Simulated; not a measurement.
input.yaml

```yaml
crystal:
  periodic: [false, false, false]
  atoms:
    - { symbol: B, position_ang: [-0.568455, -0.027092, -0.191579] }
    - { symbol: O, position_ang: [0.776804, 0.613935, -0.279621] }
    - { symbol: H, position_ang: [-1.002775, -0.386715, -1.255849] }
    - { symbol: H, position_ang: [-1.286954, 0.415208, 0.674329] }
    - { symbol: H, position_ang: [0.964223, -0.574893, 0.229162] }
    - { symbol: F, position_ang: [0.226791, -1.349323, 0.445543] }
    - { symbol: H, position_ang: [0.890366, 1.308881, 0.378015] }
magnetization:
  spin_polarized: true
basis:
  gaussian: { orbitals: def2-SVP }
hamiltonian:
  xc: pbe0
phonons: {}
```

Launched with:

```bash
$ dft run input.yaml --threads 2 --pin off --max-ram 3072MiB --backend cpu --events-out ev --progress --plain --runs-dir out
```

Hardware: 2 threads of Intel(R) Xeon(R) Platinum 8259CL CPU @ 2.50GHz (Skylake/Cascade Lake), on a shared host.

Task: Roughly how long does this run take, and how much memory?

Result: 42 s, with a peak of 0.15 GiB, for 0 ionic steps.
